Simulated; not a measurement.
Molecule: Si$_{2}$N$_{2}$H$_{7}$, charge 0, multiplicity 2. SMILES: N[SiH2]N[SiH2]
Geometry from a B3LYP-D3(BJ)/def2-TZVP optimisation:
```
N
H 1 1.0128
Si 1 1.7319 2 114.92
N 3 1.7151 1 110.50 2 -47.12
H 4 1.0069 3 120.71 1 143.12
H 4 1.0075 5 111.92 3 -155.72
Si 1 1.7336 2 115.26 3 -173.88
H 3 1.4823 4 104.30 5 21.40
H 3 1.4825 8 109.49 4 124.68
H 7 1.4877 1 108.10 2 -159.71
H 7 1.4924 10 110.21 1 -118.87
```
Charge 0, spin multiplicity 2.

Wanted: enthalpy of formation at 298 K, in kcal/mol. Set-up: frozen cores in correlated levels; dispersion terms only where a functional's name holds one; UHF or UKS for open shells; non-relativistic; 6-311+G** with 5d, 6d on Na to Ar; spin-orbit terms left out. Basis-set limits of correlation are two-point, X^-3; Hartree-Fock from the larger set. Ab initio and DFT rows: single points at B3LYP-D3(BJ) geometries, with unscaled harmonic terms from B3LYP/6-31G* at its own minima, enthalpies of formation by atomisation with measured atoms.

```tsv
species	coefficient	E at B3LYP/6-311+G**, Eh	E at wB97M-V/def2-TZVPD, Eh	H(298 K) - E, kcal/mol
N[SiH2]N[SiH2]	+1	-692.82297	-692.69854	52.67
H atom	-7	-0.50216	-0.49411	-
N atom	-2	-54.60072	-54.59266	-
Si atom	-2	-289.39468	-289.35271	-
```

The atoms take no thermal term, since their enthalpies of formation at 0 K are used: the result is the sum of coefficient times E, plus the molecule's thermal term, plus number times (enthalpy of formation minus H(298) - H(0)) over the atoms. Measured values of the atoms (G2/97 table in ASE), kcal/mol:

| atom | number | enthalpy of formation of the gas at 0 K | H(298) - H(0) of the element's standard state |
|---|---|---|---|
| H | 7 | 51.63 | 1.01 |
| N | 2 | 112.53 | 1.04 |
| Si | 2 | 106.60 | 0.76 |

Coupled cluster is a level with limits of its own, used here on species with T1 under 0.025 (0.045 for open shells) and stable references: CCSD(T)/CBS(cc-pV(T+d)Z,cc-pV(Q+d)Z). Value to compare with, CCSD(T)/CBS(cc-pV(T+d)Z,cc-pV(Q+d)Z): -4.3 kcal/mol. 1 Eh = 627.5095 kcal/mol.

### Question
Compute it at each level from the table, and compare with CCSD(T)/CBS(cc-pV(T+d)Z,cc-pV(Q+d)Z).

### Answer

- B3LYP/6-311+G**: the sum of coefficient times E is -1.31705 Eh, or -826.46 kcal/mol; the thermal terms add 52.67; the atoms' measured terms add 789.00. Result: 15.2 kcal/mol. Its difference against CCSD(T)/CBS(cc-pV(T+d)Z,cc-pV(Q+d)Z) is 19.5 kcal/mol.
- wB97M-V/def2-TZVPD: the sum of coefficient times E is -1.34903 Eh, or -846.53 kcal/mol; the thermal terms add 52.67; the atoms' measured terms add 789.00. Result: -4.9 kcal/mol. Its difference against CCSD(T)/CBS(cc-pV(T+d)Z,cc-pV(Q+d)Z) is -0.6 kcal/mol.
